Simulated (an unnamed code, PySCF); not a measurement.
System: sum formula SiH2Cl (charge 0, doublet). It need not be the lowest isomer of its formula. SMILES: [SiH2]Cl
Geometry: optimised at B3LYP-D3(BJ)/def2-TZVP (unnamed code).


Wanted: enthalpy of formation at 298 K (from the atomisation energy, B3LYP-D3(BJ)/def2-TZVP harmonic zero-point and thermal terms from PySCF, and the atoms' enthalpies of formation in the G2/97 table, which holds older values for B and Si; no spin-orbit terms, and no core term in the frozen-core levels), in kcal/mol. Correlated levels leave the core frozen unless marked. UHF or UKS for open shells. Spin-orbit coupling is left out. Non-relativistic. The coupled-cluster limit lacks core correlation, which all-electron functionals hold. CBS(X,Y): correlation extrapolated as X^-3; Hartree-Fock from the larger set.

```json
[
 {"level": "M06-L/def2-TZVPD", "program": "PySCF", "enthalpy of formation at 298 K (kcal/mol)": "-2.6"},
 {"level": "MN15-D3(BJ)/def2-TZVPD", "program": "PySCF + dftd3", "enthalpy of formation at 298 K (kcal/mol)": "0.6"},
 {"level": "HSE06/def2-TZVPD", "program": "unnamed code", "enthalpy of formation at 298 K (kcal/mol)": "6.7"},
 {"level": "MP2/cc-pV(Q+d)Z", "program": "unnamed code", "enthalpy of formation at 298 K (kcal/mol)": "5.6"}
]
```

Task: What does CCSD(T)/CBS(def2-TZVPPD,def2-QZVPPD) (unnamed code) give?

Result: 3.9 kcal/mol, so MP2/cc-pV(Q+d)Z differs from it by 1.7 kcal/mol.
